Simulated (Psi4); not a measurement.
# doublet [C3H2Cl]2+ at 5 levels

Wanted: a comparison of 5 runs (UHF/3-21G, UB3LYP/6-31G*, UHSE06/def2-SVPD, UTPSSh/def2-SVPD) of doublet [C3H2Cl]2+. 

The results are computed with Psi4 1.11.

1 further run of the same task is left out (set aside as unsound or not needed).

### 1 The molecule

The species is [C3H2Cl]2+ (6 atoms), meant as a doublet with charge +2. SMILES of the parent species: `Clc1c[cH+]1`. Geometry: relaxed at GFN2-xTB. That shape belongs to the parent species and isn't relaxed for this state.

Bond lengths: Cl1–C2 1.604 Å, C2–C3 1.404 Å, C2–C4 1.404 Å, C3–C4 1.365 Å, C3–H5 1.073 Å, C4–H6 1.073 Å. Angles: Cl1–C2–C3 151.0°, Cl1–C2–C4 150.9°, C3–C2–C4 58.2°, C2–C3–C4 60.9°, C2–C4–C3 60.9°, C2–C3–H5 149.8°, C4–C3–H5 149.3°, C2–C4–H6 150.0°, C3–C4–H6 149.1°.

### 2 Energy and forces at UHF/3-21G (run 1)

c3h2cl.dat

```
memory 1.6 GB

molecule {
  2 2
  Cl    -3.23589143     0.44363211     2.97510922
  C     -1.01637030     0.13808229     0.93358140
  C      1.09691043    -1.15226050    -0.02040904
  C      0.26682933     0.96549887    -1.23658008
  H      2.41748884    -2.68507406     0.10590025
  H      0.47103313     2.29012130    -2.75760174
  units au
  symmetry c1
  no_reorient
  no_com
}

set basis 3-21G
set reference uhf
set puream true
set e_convergence 1e-09
set d_convergence 1e-08
set scf_type pk
set maxiter 200

e_tot, wfn = gradient("scf", return_wfn=True)
oeprop(wfn, "DIPOLE", "QUADRUPOLE", "WIBERG_LOWDIN_INDICES", title="SCF")
```

Run with:

```bash
$ psi4 c3h2cl.dat c3h2cl.out -n 1
```

c3h2cl.out:

```text
[...]
  Running in c1 symmetry.
[...]
  Nuclear repulsion =  128.057726314717712
[...]
  Multiplicity = 2
[...]
  Nalpha       = 18
  Nbeta        = 17
[...]
    Number of basis functions: 44
[...]
   @UHF iter   1:  -570.22404161210511    9.68039e-01   9.65536e-03 DIIS/ADIIS
[...]
   @UHF iter  22:  -570.38027004796675   -1.04592e-11   3.04147e-09 DIIS
[...]
   @S^2 Observed:                7.567157319E-01
[...]
  @UHF Final Energy:  -570.38027004796675
   => Energetics <=
    Nuclear Repulsion Energy =            128.0577263147177121
    One-Electron Energy =               -1018.3743505675804499
    Two-Electron Energy =                 319.9363542048959630
    Total Energy =                       -570.3802700479668601
  UHF NO Occupations:
  HONO-2 :   16  A 1.9992687
  HONO-1 :   17  A 1.9979499
[...]
  -Total Gradient:
     Atom            X                  Y                   Z
    ------   -----------------  -----------------  -----------------
       1        0.056139405602    -0.007681275094    -0.051634198973
       2       -0.092783083610     0.012540389014     0.085493141520
       3        0.022215230797    -0.019239830224    -0.004606794285
       4        0.008391131160     0.015248902960    -0.023961593750
       5        0.001862606886     0.002307348925    -0.004107655438
       6        0.004174709198    -0.003175535581    -0.001182899071
[...]
 Multipole Moments:
 ------------------------------------------------------------------------------------
     Multipole            Electronic (a.u.)      Nuclear  (a.u.)        Total (a.u.)
 ------------------------------------------------------------------------------------
 L = 1.  Multiply by 2.5417464519 to convert [e a0] to [Debye]
 Dipole X            :         48.2158849          -50.0374156           -1.8215307
 Dipole Y            :         -6.6048046            6.8547171            0.2499125
 Dipole Z            :        -44.3097371           45.9847089            1.6749718
 Magnitude           :                                                    2.4871592
 L = 2.  Multiply by 1.3450342976 to convert [e a0^2] to [Debye ang]
 Quadrupole XX       :       -205.4047622          197.9175252           -7.4872370
 Quadrupole XY       :         33.1191298          -36.6965597           -3.5774299
[...]
```

Run time: 1.2 s. Hardware: 1 thread of Intel Xeon 6975P-C (Granite Rapids), shared host; peak memory 0.18 GiB.

### 3 The energy at UB3LYP/6-31G(d) (spherical functions) (run 2)

input.dat

```
memory 1.6 GB

molecule mol {
  2 2
  Cl
  C 1 r2
  C 2 r3 1 a3
  C 3 r4 2 a4 1 d4
  H 3 r5 4 a5 2 d5
  H 4 r6 3 a6 5 d6

  r2 = 1.603981
  r3 = 1.404169
  a3 = 150.96762
  r4 = 1.36493
  a4 = 60.91915
  d4 = -179.93421
  r5 = 1.07273
  a5 = 149.29945
  d5 = -179.84241
  r6 = 1.072786
  a6 = 149.07231
  d6 = 0.08101
  symmetry c1
  no_reorient
  no_com
}

set reference uks
set puream true
set e_convergence 1e-09
set d_convergence 1e-08
set scf_type pk
set dft_radial_points 99
set dft_spherical_points 590
set maxiter 200

e, wfn = energy('b3lyp/6-31G*', return_wfn=True)
oeprop(wfn, 'MULLIKEN_CHARGES', 'WIBERG_LOWDIN_INDICES', 'DIPOLE')
```

Run with:

```bash
$ psi4 -i input.dat -o output.dat -n 1
```

output.dat:

```text
[...]
  Running in c1 symmetry.
[...]
  Nuclear repulsion =  128.057711819484581
[...]
  Multiplicity = 2
[...]
  Nalpha       = 18
  Nbeta        = 17
[...]
    Number of basis functions: 64
[...]
   @UKS iter   1:  -574.53878674843156    1.03273e+00   7.13442e-03 ADIIS/DIIS
[...]
   @UKS iter  15:  -574.67279347711462   -3.06954e-12   6.11933e-09 DIIS
[...]
   @S^2 Observed:                7.529831902E-01
[...]
  @UKS Final Energy:  -574.67279347711462
   => Energetics <=
    Nuclear Repulsion Energy =            128.0577118194845809
    One-Electron Energy =               -1023.0571849501884572
    Two-Electron Energy =                 356.2543645865300164
    DFT Exchange-Correlation Energy =     -35.9276849329407995
    Empirical Dispersion Energy =           0.0000000000000000
    VV10 Nonlocal Energy =                  0.0000000000000000
    Total Energy =                       -574.6727934771147375
[...]
 Multipole Moments:
 ------------------------------------------------------------------------------------
     Multipole            Electronic (a.u.)      Nuclear  (a.u.)        Total (a.u.)
 ------------------------------------------------------------------------------------
 L = 1.  Multiply by 2.5417464519 to convert [e a0] to [Debye]
 Dipole X            :          0.0022410           -0.0036881           -0.0014471
 Dipole Y            :         -0.0004929            0.0004451           -0.0000477
 Dipole Z            :         -3.4306849            5.1026113            1.6719264
 Magnitude           :                                                    1.6719271
[...]
  Mulliken Charges: (a.u.)
   Center  Symbol    Alpha    Beta     Spin     Total
       1    CL     8.39907  7.69787  0.70119  0.90306
       2     C     3.02275  2.97545  0.04729  0.00180
       3     C     2.97453  2.87076  0.10377  0.15471
       4     C     2.97462  2.87077  0.10384  0.15461
       5     H     0.31451  0.29257  0.02194  0.39291
       6     H     0.31453  0.29256  0.02197  0.39291
   Total alpha = 18.00000, Total beta = 17.00000, Total charge =  2.00000
  Wiberg Bond Indices using Orthogonal Lowdin Orbitals:
[...]
```

Wall time 11 s (1 thread of Intel Xeon 6975P-C (Granite Rapids), shared host); peak memory 0.79 GiB.

### 4 Energy and gradient at UB3LYP/6-31G(d) (Cartesian functions) (run 3)

input.dat

```
memory 1600 mb

molecule mol {
  2 2
  Cl    -1.712360     0.234760     1.574360
  C     -0.537840     0.073070     0.494030
  C      0.580460    -0.609750    -0.010800
  C      0.141200     0.510920    -0.654370
  H      1.279280    -1.420880     0.056040
  H      0.249260     1.211880    -1.459260
  symmetry c1
  no_reorient
  no_com
}

set {
  basis 6-31G*
  reference uks
  puream false
  e_convergence 1e-09
  d_convergence 1e-08
  scf_type pk
  dft_radial_points 99
  dft_spherical_points 590
  maxiter 200
}

E, wfn = gradient('b3lyp', return_wfn=True)
oeprop(wfn, 'LOWDIN_CHARGES', 'MAYER_INDICES', 'DIPOLE')
```

Run with:

```bash
$ psi4 -i input.dat -o output.dat -n 1
```

output.dat:

```text
[...]
  Running in c1 symmetry.
[...]
  Nuclear repulsion =  128.057726248482027
[...]
  Multiplicity = 2
[...]
  Nalpha       = 18
  Nbeta        = 17
[...]
    Number of basis functions: 68
[...]
   @UKS iter   1:  -574.54420241936532    1.03118e+00   6.80917e-03 ADIIS/DIIS
[...]
   @UKS iter  15:  -574.67833262467479   -2.61480e-12   5.77841e-09 DIIS
[...]
   @S^2 Observed:                7.529874241E-01
[...]
  @UKS Final Energy:  -574.67833262467479
   => Energetics <=
    Nuclear Repulsion Energy =            128.0577262484820267
    One-Electron Energy =               -1022.9844762203316577
    Two-Electron Energy =                 356.1434166030336996
    DFT Exchange-Correlation Energy =     -35.8949992558588491
    Empirical Dispersion Energy =           0.0000000000000000
    VV10 Nonlocal Energy =                  0.0000000000000000
    Total Energy =                       -574.6783326246746810
[...]
  -Total Gradient:
     Atom            X                  Y                   Z
    ------   -----------------  -----------------  -----------------
       1        0.009946323077    -0.001329932480    -0.009156067960
       2       -0.005109099344     0.000544598802     0.004836606625
       3        0.014797976982    -0.036648666416     0.020517491246
       4       -0.014102051761     0.036709853898    -0.021393712818
       5       -0.009972491886     0.018648637840    -0.007859322187
       6        0.004439661075    -0.017924540594     0.013054686504
[...]
 Multipole Moments:
 ------------------------------------------------------------------------------------
     Multipole            Electronic (a.u.)      Nuclear  (a.u.)        Total (a.u.)
 ------------------------------------------------------------------------------------
 L = 1.  Multiply by 2.5417464519 to convert [e a0] to [Debye]
 Dipole X            :         48.3550998          -50.0374156           -1.6823158
 Dipole Y            :         -6.6241911            6.8547170            0.2305259
 Dipole Z            :        -44.4380148           45.9847089            1.5466941
 Magnitude           :                                                    2.2968655
[...]
```

Wall time 13 s (1 thread of Intel Xeon 6975P-C (Granite Rapids), shared host); peak memory 0.83 GiB.

Run 4 isn't shown in full; the table further down has it.

### 5 The energy at UTPSSh/def2-SVPD (run 5)

input.dat

```
memory 1.6 GB

molecule {
  2 2
  Cl    -3.23589143     0.44363211     2.97510922
  C     -1.01637030     0.13808229     0.93358140
  C      1.09691043    -1.15226050    -0.02040904
  C      0.26682933     0.96549887    -1.23658008
  H      2.41748884    -2.68507406     0.10590025
  H      0.47103313     2.29012130    -2.75760174
  units au
  symmetry c1
  no_reorient
  no_com
}

set globals {
  reference            uks
  puream               true
  e_convergence        1e-09
  d_convergence        1e-08
  scf_type             pk
  dft_radial_points    99
  dft_spherical_points 590
  maxiter              200
}

energy_value, wavefunction = energy('tpssh/def2-SVPD', return_wfn=True)
print_variables()
```

Run with:

```bash
$ psi4 input.dat output.dat -n 1
```

output.dat:

```text
[...]
  Running in c1 symmetry.
[...]
  Nuclear repulsion =  128.057726314717712
[...]
  Multiplicity = 2
[...]
  Nalpha       = 18
  Nbeta        = 17
[...]
    Number of basis functions: 103
[...]
   @UKS iter   1:  -574.27990780902473    1.13123e+00   5.57999e-03 ADIIS/DIIS
[...]
   @UKS iter  13:  -574.49273441874595   -8.98126e-12   9.10095e-09 DIIS
[...]
   @S^2 Observed:                7.530631080E-01
[...]
    Orbital Energies [Eh]
    ---------------------
    Alpha Occupied:
       1A   -101.992567     2A    -10.776772     3A    -10.724677
       4A    -10.724063     5A    -10.006775     6A     -7.763795
       7A     -7.759992     8A     -7.748395     9A     -1.470947
      10A     -1.410763    11A     -1.081732    12A     -1.079435
      13A     -1.026066    14A     -0.945490    15A     -0.933507
      16A     -0.889678    17A     -0.843124    18A     -0.840471
    Alpha Virtual:
      19A     -0.563795    20A     -0.539596    21A     -0.474069
      22A     -0.371724    23A     -0.346130    24A     -0.312450
      25A     -0.307538    26A     -0.265837    27A     -0.244545
[...]
  @UKS Final Energy:  -574.49273441874595
   => Energetics <=
    Nuclear Repulsion Energy =            128.0577263147177121
    One-Electron Energy =               -1022.6175218914803509
    Two-Electron Energy =                 360.2865406542461528
    DFT Exchange-Correlation Energy =     -40.2194794962295106
    Empirical Dispersion Energy =           0.0000000000000000
    VV10 Nonlocal Energy =                  0.0000000000000000
    Total Energy =                       -574.4927344187460676
[...]
 Multipole Moments:
 ------------------------------------------------------------------------------------
     Multipole            Electronic (a.u.)      Nuclear  (a.u.)        Total (a.u.)
 ------------------------------------------------------------------------------------
 L = 1.  Multiply by 2.5417464519 to convert [e a0] to [Debye]
 Dipole X            :         48.3547640          -50.0374156           -1.6826516
 Dipole Y            :         -6.6242332            6.8547171            0.2304839
 Dipole Z            :        -44.4377693           45.9847089            1.5469396
 Magnitude           :                                                    2.2972726
[...]
```

It took 44 s on 1 thread of Intel Xeon 6975P-C (Granite Rapids), shared host; peak memory 0.73 GiB.

### 6 All runs side by side

```csv
run,level,task,integration grid,energy (Eh),HOMO energy (eV),LUMO energy (eV),⟨S²⟩,wall time
1,UHF/3-21G,gradient,–,-570.380270,-25.96,-15.81,0.757,1.2 s
2,UB3LYP/6-31G* (spherical functions),energy,99 radial × 590 angular,-574.672793,-22.97,-20.40,0.753,11 s
3,UB3LYP/6-31G* (Cartesian functions),gradient,99 radial × 590 angular,-574.678333,-22.97,-20.40,0.753,13 s
4,UHSE06/def2-SVPD,energy,99 radial × 590 angular,-574.197738,-22.93,-20.59,0.754,34 s
5,UTPSSh/def2-SVPD,energy,99 radial × 590 angular,-574.492734,-22.64,-20.71,0.753,44 s
```

### 7 Outcome

```
                                 quantity          value
                      run 5: total energy  -574.49273 Eh
run 5: HOMO energy (highest over α and β)      -22.64 eV
 run 5: LUMO energy (lowest over α and β)      -20.71 eV
                              run 5: ⟨S²⟩          0.753
```

Totals of different functionals can't be ranked against each other. All runs together took 1.7 min, the longest 44 s.
